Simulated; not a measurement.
Input for the program: U-PBE/def2-TZVPP on CH, 2S+1 = 4, a spin state set in the input, which need not be the lowest, a point of a bond scan (R = 1.094 Å).

Input:
```yaml
crystal:
  periodic: [false, false, false]
  atoms:
    - {symbol: H, position_ang: [0.00000000, 0.00000000, 0.00000000]}
    - {symbol: C, position_ang: [0.00000000, 0.00000000, 1.09353700]}
basis:
  gaussian:
    orbitals: def2-TZVPP
    pivot_positions_ang: [[0.00000000, 0.00000000, 0.00000000], [0.00000000, 0.00000000, 1.09353700]]
hamiltonian:
  xc: {name: PBE}
magnetization: {spin_polarized: true, initial_magnetization: 3}
output: {forces: true, orbitals: {seedname: ./end}}
```

The log:

```
WARN dft: RAYON_NUM_THREADS=1 ignored (pool sized by the plan → 1); use --threads N
Functional definition: PBE
integrals: 0.00 GiB planned
239 factors; their error is unknown
mean field: 0.08 GiB planned
mean field evaluation 1: about -1044.0014 eV, gradient 1.4e1 eV
mean field evaluation 2: about -1044.0833 eV, gradient 1.3e1 eV
mean field evaluation 4: about -1045.1288 eV, gradient 4.7e-1 eV
mean field evaluation 8: about -1045.1270 eV, gradient 1.3e-3 eV
mean field -1045.12700108 eV, -38.4077088772 hartree, gradient 2.7e-5 eV, S^2 3.751559; 0 other end points of the search recorded, 0 dependent functions left out
the calculation of the forces begins
reference -1045.12703035 eV, -38.4077099528 hartree; 5, 2 occupied and 40, 43 virtual orbitals, 239 factors
Total energy: -1045.12703035 eV, -38.4077099528 hartree
Atom 0 at     0.000000     0.000000     0.000000 Å, force     0.000000     0.000000    -0.153817 eV/Å
Atom 1 at     0.000000     0.000000     1.093537 Å, force    -0.000000    -0.000000     0.153817 eV/Å
Dipole moment:     0.000000    -0.000000    -0.145316 e Å
```

Self-consistency was reached.

Cost: very roughly 0.4 core-seconds.
